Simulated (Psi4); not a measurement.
**CH5Si (SMILES C[SiH2]) at U-revPBE/aug-cc-pVDZ**

Aim: the vertical ionisation energy of CH5Si at U-revPBE/aug-cc-pVDZ, from 2 runs. 

The calculation is run with Psi4 1.11.

1 further run of the same task is left out (it didn't finish).

## 1. The system as given

CH5Si: 7 atoms, total charge 0, spin state doublet. As SMILES, `C[SiH2]`. The coordinates come from a PBE0-D4/def2-TZVP relaxation.

Bond lengths: C1–Si2 1.875 Å, C1–H3 1.094 Å, C1–H4 1.092 Å, C1–H5 1.092 Å, Si2–H6 1.491 Å, Si2–H7 1.490 Å. Angles: C1–Si2–H6 111.8°, C1–Si2–H7 111.8°, Si2–C1–H3 110.5°, Si2–C1–H4 110.8°, Si2–C1–H5 110.8°, H6–Si2–H7 109.5°, H3–C1–H4 108.1°, H3–C1–H5 108.2°, H4–C1–H5 108.3°.

## 2. Energy and forces at U-revPBE/aug-cc-pVDZ

The input, input.in:

```
memory 2200 mb

molecule {
  0 2
  C     -0.122600    -0.803200     0.095200
  Si     0.176200     1.034800     0.314000
  H     -0.204800    -1.054900    -0.966600
  H      0.699200    -1.383300     0.519500
  H     -1.047100    -1.107700     0.589500
  H     -0.951500     1.846400    -0.225700
  H      1.450600     1.468000    -0.326000
  symmetry c1
  no_reorient
  no_com
}

set {
  basis                aug-cc-pVDZ
  reference            uks
  puream               true
  e_convergence        1e-09
  d_convergence        1e-08
  scf_type             pk
  dft_radial_points    99
  dft_spherical_points 590
  maxiter              100
}

result, w = gradient('revpbe', return_wfn=True)
oeprop(w, 'MAYER_INDICES', 'QUADRUPOLE', 'DIPOLE', title='REVPBE')
```

On the command line:

```
$ psi4 input.in input.out -n 1
```

input.out:

```text
[...]
  Running in c1 symmetry.
[...]
  Nuclear repulsion =   55.683077117445883
[...]
  Multiplicity = 2
[...]
  Nalpha       = 13
  Nbeta        = 12
[...]
    Number of basis functions: 95
[...]
   @UKS iter   1:  -330.08713679911432   -1.25422e-01   8.92016e-03 ADIIS/DIIS
[...]
   @UKS iter  12:  -330.48261570098771   -2.50111e-12   3.07802e-09 DIIS
[...]
   @S^2 Observed:                7.526534498E-01
[...]
    Orbital Energies [Eh]
    ---------------------
    Alpha Occupied:
       1A    -65.444042     2A     -9.904171     3A     -5.064470
       4A     -3.473850     5A     -3.469189     6A     -3.468960
       7A     -0.643339     8A     -0.459946     9A     -0.372405
      10A     -0.370236    11A     -0.299833    12A     -0.295975
      13A     -0.177175
    Alpha Virtual:
      14A     -0.025539    15A     -0.005025    16A      0.010238
      17A      0.010674    18A      0.020670    19A      0.021461
      20A      0.042158    21A      0.042900    22A      0.053413
      23A      0.072662    24A      0.074334    25A      0.083094
[...]
  @UKS Final Energy:  -330.48261570098771
   => Energetics <=
    Nuclear Repulsion Energy =             55.6830771174458832
    One-Electron Energy =                -565.5742226526682543
    Two-Electron Energy =                 207.4979088360338153
    DFT Exchange-Correlation Energy =     -28.0893790017991307
    Empirical Dispersion Energy =           0.0000000000000000
    VV10 Nonlocal Energy =                  0.0000000000000000
    Total Energy =                       -330.4826157009877079
[...]
  -Total Gradient:
     Atom            X                  Y                   Z
    ------   -----------------  -----------------  -----------------
       1        0.000168383518     0.001486497150    -0.000503706182
       2       -0.001104827457    -0.005455740056    -0.006811475866
       3        0.000767402143     0.002497757895     0.009171908120
       4       -0.006887502484     0.005435296843    -0.003500638008
       5        0.007963841054     0.003107166213    -0.004114149446
       6        0.005923611898    -0.004534770286     0.002607365504
       7       -0.006830907998    -0.002536321355     0.003151480492
[...]
 Multipole Moments:
 ------------------------------------------------------------------------------------
     Multipole            Electronic (a.u.)      Nuclear  (a.u.)        Total (a.u.)
 ------------------------------------------------------------------------------------
 L = 1.  Multiply by 2.5417464519 to convert [e a0] to [Debye]
 Dipole X            :         -3.2300329            3.1702045           -0.0598283
 Dipole Y            :        -18.1979662           17.8324006           -0.3655656
 Dipole Z            :         -8.6698171            8.6131827           -0.0566344
 Magnitude           :                                                    0.3747334
 L = 2.  Multiply by 1.3450342976 to convert [e a0^2] to [Debye ang]
 Quadrupole XX       :        -35.2123362           18.4326561          -16.7796801
 Quadrupole XY       :        -14.1377471           14.0157959           -0.1219512
[...]
```

Wall time 61 s (1 thread of Intel Xeon Platinum 8259CL at 2.50GHz (Skylake/Cascade Lake), shared host); peak memory 1 GiB.

## 3. The singlet cation: the energy at revPBE/aug-cc-pVDZ

The input, ch5si.json:

```json
{
 "schema_name": "qcschema_input",
 "schema_version": 1,
 "molecule": {
  "schema_name": "qcschema_molecule",
  "schema_version": 2,
  "symbols": ["C", "Si", "H", "H", "H", "H", "H"],
  "geometry": [-0.23168042, -1.51782802, 0.17990193, 0.33296974, 1.95548859, 0.593374, -0.38701591, -1.99347209, -1.82660927, 1.32129651, -2.61405815, 0.98171272, -1.97873223, -2.09324963, 1.11399355, -1.79807441, 3.48919032, -0.42651119, 2.74123672, 2.77411795, -0.61605072],
  "molecular_charge": 1,
  "molecular_multiplicity": 1,
  "fix_symmetry": "c1",
  "fix_com": true,
  "fix_orientation": true
 },
 "driver": "energy",
 "model": {
  "method": "revpbe",
  "basis": "aug-cc-pVDZ"
 },
 "keywords": {
  "puream": true,
  "e_convergence": 1e-09,
  "d_convergence": 1e-08,
  "scf_type": "pk",
  "dft_radial_points": 99,
  "dft_spherical_points": 590,
  "scf_properties": ["MULLIKEN_CHARGES", "WIBERG_LOWDIN_INDICES", "DIPOLE"]
 }
}
```

On the command line:

```
$ psi4 --qcschema ch5si.json -n 1 --memory 2200MB
```

stdout:

```text
[...]
  Running in c1 symmetry.
[...]
  Nuclear repulsion =   55.683077169544077
[...]
  Multiplicity = 1
[...]
  Nalpha       = 12
  Nbeta        = 12
[...]
    Number of basis functions: 95
[...]
   @RKS iter   1:  -329.82494701329495    1.36767e-01   8.53578e-03 ADIIS/DIIS
[...]
   @RKS iter  11:  -330.18300984189466   -4.93401e-11   6.29625e-09 DIIS
[...]
    Orbital Energies [Eh]
    ---------------------
    Doubly Occupied:
       1A    -65.762163     2A    -10.132035     3A     -5.376007
       4A     -3.790620     5A     -3.777862     6A     -3.777510
       7A     -0.869402     8A     -0.711448     9A     -0.592826
      10A     -0.590462    11A     -0.542657    12A     -0.535407
[...]
  @RKS Final Energy:  -330.18300984189466
   => Energetics <=
    Nuclear Repulsion Energy =             55.6830771695440774
    One-Electron Energy =                -558.9145616721517627
    Two-Electron Energy =                 200.8511066780437488
    DFT Exchange-Correlation Energy =     -27.8026320173306445
    Empirical Dispersion Energy =           0.0000000000000000
    VV10 Nonlocal Energy =                  0.0000000000000000
    Total Energy =                       -330.1830098418946591
[...]
 Multipole Moments:
 ------------------------------------------------------------------------------------
     Multipole            Electronic (a.u.)      Nuclear  (a.u.)        Total (a.u.)
 ------------------------------------------------------------------------------------
 L = 1.  Multiply by 2.5417464519 to convert [e a0] to [Debye]
 Dipole X            :         -2.9607223            3.1702045            0.2094822
 Dipole Y            :        -16.6905063           17.8324005            1.1418943
 Dipole Z            :         -7.9098310            8.6131827            0.7033517
 Magnitude           :                                                    1.3573905
[...]
  Mulliken Charges: (a.u.)
   Center  Symbol    Alpha    Beta     Spin     Total
       1     C     2.76110  2.76110  0.00000  0.47780
       2    SI     6.76565  6.76565  0.00000  0.46870
       3     H     0.58230  0.58230  0.00000 -0.16460
       4     H     0.59172  0.59172  0.00000 -0.18344
       5     H     0.59183  0.59183  0.00000 -0.18365
       6     H     0.35375  0.35375  0.00000  0.29251
       7     H     0.35365  0.35365  0.00000  0.29270
   Total alpha = 12.00000, Total beta = 12.00000, Total charge =  1.00000
  Wiberg Bond Indices using Orthogonal Lowdin Orbitals:
[...]
```

The result, in JSON:

```text
{
 "driver": "energy",
 "model": {
  "method": "revpbe",
  "basis": "aug-cc-pVDZ"
 },
 "success": true,
 "return_result": -330.18300984189466,
 "properties": {
  "calcinfo_nbasis": 95,
  "calcinfo_nmo": 95,
  "calcinfo_nalpha": 12,
  "calcinfo_nbeta": 12,
  "calcinfo_natom": 7,
  "nuclear_repulsion_energy": 55.68307716954408,
  "return_energy": -330.18300984189466,
  "scf_one_electron_energy": -558.9145616721518,
  "scf_two_electron_energy": 200.85110667804375,
  "scf_xc_energy": -27.802632017330644,
  "scf_dipole_moment": [0.20948218941900754, 1.1418942880406355, 0.7033517118365564],
  "scf_total_energy": -330.18300984189466,
  "scf_iterations": 11
 }
}
```

It took 29 s on 1 thread of Intel Xeon Platinum 8259CL at 2.50GHz (Skylake/Cascade Lake), shared host; peak memory 1 GiB.

## 4. Results

At U-revPBE/aug-cc-pVDZ:

| quantity | value |
| --- | --- |
| doublet CH5Si: total energy | -330.48262 Eh |
| doublet CH5Si: dipole moment | 0.95 D |
| doublet CH5Si: HOMO energy (highest over α and β) | -4.82 eV |
| doublet CH5Si: LUMO energy (lowest over α and β) | -2.93 eV |
| doublet CH5Si: ⟨S²⟩ | 0.753 |
| doublet CH5Si: largest force on an atom | 0.490 eV/Å |
| singlet cation: total energy | -330.18301 Eh |
| singlet cation: HOMO energy | -14.57 eV |
| singlet cation: LUMO energy | -11.23 eV |
| singlet cation: HOMO–LUMO gap | 3.33 eV |
| vertical ionisation energy (to the singlet cation) | 8.153 eV |

In words: Removing an electron at fixed nuclei costs 8.15 eV (188 kcal/mol). The largest force (doublet CH5Si) is 0.49 eV/Å: the shape isn't a stationary point for this species at this level. 
